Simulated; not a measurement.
Rock-salt TiN, treated with PBEsol (PAW).

Settings: plane-wave cutoff 560 eV, 16×16×16 k mesh, Fermi–Dirac smearing 0.1 eV, perturbation theory, no spin polarisation, scalar-relativistic PAW data made under PBE.

The cell has the measured lattice: a = b = c = 4.235 Å, α = β = γ = 90.00°.

### Question
Give the computed TO(Γ) frequency.

### Answer

- TO(Γ) frequency = 510 cm⁻¹

Note: the cell isn't this level's own, so it is under some stress, which shifts stiffness and frequencies.

Computing time: roughly 12 core-minutes.

The program is a first-principles code.
